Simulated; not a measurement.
Reaction: C2H6O (ethanol, SMILES CCO) + H+ → C2H7O+ (SMILES CC[OH2+])
Each species at its own B3LYP-D3(BJ)/def2-TZVP minimum, one conformer.

Total energies in hartree. Open shells are spin-unrestricted; no spin-orbit coupling. Cores are frozen in correlated methods. No relativity.

| species | HF/cc-pVTZ | CCSD(T)/cc-pVTZ | HF/cc-pVQZ | CCSD(T)/cc-pVQZ | CCSD(T)/cc-pVDZ | CCSDT(Q)/cc-pVDZ |
|---|---|---|---|---|---|---|
| 1: C2H6O (SMILES CCO) | -154.14243 | -154.79527 | -154.15422 | -154.84492 | -154.62297 | -154.62460 |
| 2: C2H7O+ (SMILES [OH2+]CC) | -154.45832 | -155.10564 | -154.46937 | -155.15274 | -154.93828 | -154.93992 |

Q: Work out the proton affinity (0 K, harmonic B3LYP-D3(BJ) zero-point energies), positive where energy is released in kcal/mol: take Hartree-Fock from cc-pVQZ, extrapolate the CCSD(T) correlation energy as X^-3 (X = 3, 4), and add CCSDT(Q) - CCSD(T) in cc-pVDZ. The further terms named in the bracket sum to -0.01227 hartree. 1 hartree = 627.51 kcal/mol.

A: 
Species 1: correlation (64·(-0.69070) - 27·(-0.65284))/37 = -0.71833; step -0.00163; E1 = -154.15422 + (-0.71833) + (-0.00163) = -154.87418
H+ has no electrons: E = 0
Species 2: correlation (64·(-0.68337) - 27·(-0.64732))/37 = -0.70968; step -0.00164; E2 = -154.46937 + (-0.70968) + (-0.00164) = -155.18069
+1·E1 -1·E2 -0.01227 = 0.29424 hartree = 184.6 kcal/mol.
